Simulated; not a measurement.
C4H6, SMILES `[CH2]C([CH2])=C` (charge 0, multiplicity 3).

Z-matrix (Å, degrees):
```
C
C 1 1.4092
H 2 1.0809 1 121.01
H 2 1.0809 3 117.98 1 180.00
C 1 1.4092 2 120.00 3 0.00
H 5 1.0809 1 121.01 2 179.99
H 5 1.0809 6 117.98 1 -180.00
C 1 1.4092 2 120.00 3 -180.00
H 8 1.0809 1 121.01 2 -179.99
H 8 1.0809 9 117.98 1 180.00
```
Charge 0, spin multiplicity 3.

Frozen-core energies in 6-31g from the program at a geometry from B3LYP-D3(BJ)/def2-TZVP; the HF reference has <S^2> = 2.21 and the T1 diagnostic is 0.021. The (Q) correction to CCSDT is -0.00057 Ha.

```tsv
level	energy (Ha)	difference from CCSDT(Q) (mHa)
HF	-154.84714	357.44
MP2	-155.14052	64.06
CCSD	-155.19412	10.45
CCSD(T)	-155.20280	1.77
CCSDT(Q)	-155.20458	0.00
```
